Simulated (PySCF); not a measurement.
## Partners of phosphonium

Gas-phase complexes of phosphonium (charge +1), each in one structure from a short search with a few starts, optimised by PBE0-D3(BJ)/def2-SVPD; other ways of binding may lie lower. Energies in kcal/mol, wB97M-D3(BJ)/def2-TZVPD, counterpoise-corrected (PySCF): interaction is complex less parts frozen as they stand in it, binding adds what it costs to deform them. Contacts are written partner···phosphonium; electrostatic, Pauli and orbital are terms of the uncorrected same energy, whose rest is dispersion or correlation.

3 other partners are left out, for which the search missed the form known or expected to bind best.

Frequency runs check only 2 of the 7 structures; these show no clear imaginary mode.

Task: Order these partners of phosphonium by binding energy, strongest first: carbon disulfide, formic acid, ethylene, isothiocyanic acid, silanol, fluoromethane, methanol.

Result: methanol (-18.8), silanol (-16.3), formic acid (-14.8), fluoromethane (-13.7), isothiocyanic acid (-12.3), carbon disulfide (-8.3), ethylene (-7.6).
```
           partner  contact  distance (Å)  binding  interaction  electrostatic  Pauli  orbital
          methanol    O···P          2.54    -18.8        -19.1          -23.2   18.6    -12.7
           silanol    O···P          2.58    -16.3        -18.1          -20.6   17.5    -13.1
       formic acid    O···H          1.59    -14.8        -18.6          -25.9   29.7    -21.3
     fluoromethane    F···P          2.64    -13.7        -13.8          -14.3    7.5     -6.0
isothiocyanic acid    S···P          3.15    -12.3        -13.7          -12.3   11.5    -11.1
  carbon disulfide    S···P          3.34     -8.3         -8.5           -4.2    8.3    -10.2
          ethylene    C···H          2.23     -7.6         -8.9           -9.1   12.4    -10.7
```

Time and hardware: 9 timed runs behind this (inputs of 8 to 11 atoms) took 25 s to 6.7 min of wall time each (median 54 s), on one thread of various Arm Neoverse and Intel Xeon processors. The hosts were shared, so the times are rough.
